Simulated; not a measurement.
# SiH4S (triplet): trial inputs and their diagnosis at distance Si1–H5 along a hydrogen transfer = 1.381 Å

2 inputs are run for SiH4S (triplet) as typed; the log has to tell whether the result can be used and what must change.

The runs use an electronic-structure code, Gaussian basis; the settings change from run to run.

11 further runs of the same task are left out: 1 for a mislabelled method, 10 that didn't finish.

## (1) The system

The geometry derives from fragments relaxed apart (PBE0/def2-TZVP) and kept rigid, so it is no stationary point. A hydrogen atom is moved between rigid fragments.

6 atoms, charge 0, spin multiplicity 3.

Atoms are counted from 1 here; the program's logs count them from 0.

Bond lengths: Si1–H2 1.485 Å, Si1–H3 1.485 Å, Si1–H4 1.485 Å, Si1–H5 1.381 Å. Angles: H2–Si1–H3 109.5°, H2–Si1–H4 109.5°, H2–Si1–H5 109.5°, H3–Si1–H4 109.5°, H3–Si1–H5 109.5°, H4–Si1–H5 109.5°.

## (2) Input 1

Contents of in.yaml:

```yaml
crystal:
  periodic: [false, false, false]
  atoms:
    - {symbol: Si, position_ang: [-1.650526, 0.000000, 0.000000]}
    - {symbol: H, position_ang: [-2.145398, 1.399708, 0.000000]}
    - {symbol: H, position_ang: [-2.145398, -0.699854, 1.212183]}
    - {symbol: H, position_ang: [-2.145398, -0.699854, -1.212182]}
    - {symbol: H, position_ang: [-0.269526, 0.000000, 0.000000]}
    - {symbol: S, position_ang: [1.656474, 0.000000, 0.000000]}
basis:
  gaussian: {orbitals: def2-mTZVP}
magnetization: {spin_polarized: false, initial_magnetization: 2}
correlation: {method: caspt2, electrons: outside_noble_gas, diis_vectors: 12}
accuracy: high
output: {forces: true}
```

Started as:

```
$ dft run in.yaml --threads 1 --pin off --events-out ev --progress --plain --max-ram 2393MiB
```

Log:

```text
Error: YAML parse error: error: line 13 column 23: unknown variant `caspt2`, expected one of mp2, rpa, ccsd, ccsd_t, bccd, bccd_t, ccsdt, ccsdt_q, ccsdt_q_b, ccsdtq, fci, sc_nevpt2, fic_nevpt4_sd, fic_mrcisd_q, fic_mrcisd_q_relaxed
  --> <input>:13:23
   |
11 |   gaussian: {orbitals: def2-mTZVP}
12 | magnetization: {spin_polarized: false, initial_magnetization: 2}
13 | correlation: {method: caspt2, electrons: outside_noble_gas, diis_vectors: 12}
   |                       ^ unknown variant `caspt2`, expected one of mp2, rpa, ccsd, ccsd_t, bccd, bccd_t, ccsdt, ccsdt_q, ccsdt_q_b, ccsdtq, fci, sc_nevpt2, fic_nevpt4_sd, fic_mrcisd_q, fic_mrcisd_q_relaxed
14 | accuracy: high
15 | output: {forces: true}
   |
```

Wall time 0.03 s (1 thread of Arm Neoverse V2, shared host).

**Diagnosis.** The run was refused. The method's name isn't one that the program knows. To mend it, name one from the list in the message.

## (3) Input 2

Contents of in.yaml:

```yaml
crystal:
  periodic: [false, false, false]
  atoms:
    - {symbol: Si, position_ang: [-1.650526, 0.000000, 0.000000]}
    - {symbol: H, position_ang: [-2.145398, 1.399708, 0.000000]}
    - {symbol: H, position_ang: [-2.145398, -0.699854, 1.212183]}
    - {symbol: H, position_ang: [-2.145398, -0.699854, -1.212182]}
    - {symbol: H, position_ang: [-0.269526, 0.000000, 0.000000]}
    - {symbol: S, position_ang: [1.656474, 0.000000, 0.000000]}
basis:
  gaussian: {orbitals: 6-31G}
magnetization: {spin_polarized: false, initial_magnetization: 2}
correlation: {active_space: {window: {electrons: 4, orbitals: 4}, places: [1, 2]}}
```

Launched as before.

Log:

```text
Error: invalid value for `correlation.active_space`: name one of window, places and ras
```

Run time: 0.03 s. Hardware: 1 thread of Arm Neoverse V2, shared host.

Diagnosis: The run was refused. The active space is defined twice. Cure: keep one definition.

## (4) How the runs ended

```csv
input,level,ended,cause,time
1,'caspt2'/def2-mTZVP,refused,the method's name isn't one that the program knows,0.03 s
2,"CASSCF(4,4)/6-31G",refused,the active space is defined twice,0.03 s
```

2 refused.
